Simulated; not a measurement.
We consider rock-salt SrSe, described by PBEsol (PAW).

Numerical settings: plane-wave cutoff 520 eV, 10×10×10 k mesh, Fermi–Dirac smearing 0.01 eV, scalar-relativistic PAW data made under PBE.

Pressure at four volumes; x = ln(V/29.733 Å³). One pressure is withheld.

```json
[
 {"V (Å³/atom)": "27.949", "x": "-0.0619", "P (GPa)": "?"},
 {"V (Å³/atom)": "28.543", "x": "-0.0408", "P (GPa)": "2.03"},
 {"V (Å³/atom)": "29.733", "x": "0.0000", "P (GPa)": "0.00"},
 {"V (Å³/atom)": "31.517", "x": "0.0583", "P (GPa)": "-2.33"}
]
```

Question: Pass a parabola P(x) through the three rows shown, estimate the bulk modulus and its pressure derivative near zero pressure, and predict the withheld pressure.

Answer: Slopes between the rows: (0.00 − (2.03))/(0.0000 − (-0.0408)) = -49.75 and (-2.33 − (0.00))/(0.0583 − (0.0000)) = -39.97 GPa. Their difference over the span 0.0991 is c = 9.78/0.0991 = 98.7 GPa, so P(x) = 2.03 + (-49.75)(x − (-0.0408)) + 98.7 (x − (-0.0408))(x − (0.0000)). At the middle row B = −dP/dx = −[-49.75 + 98.7 × 0.0408] = 45.7 GPa, and B′ = dB/dP = 2c/B = 4.3. At x = -0.0619 the parabola gives 3.21 GPa; the run gives 3.21 GPa. The Birch–Murnaghan fit to the energies at all volumes has B0 = 45.4 GPa and B′ = 4.3.
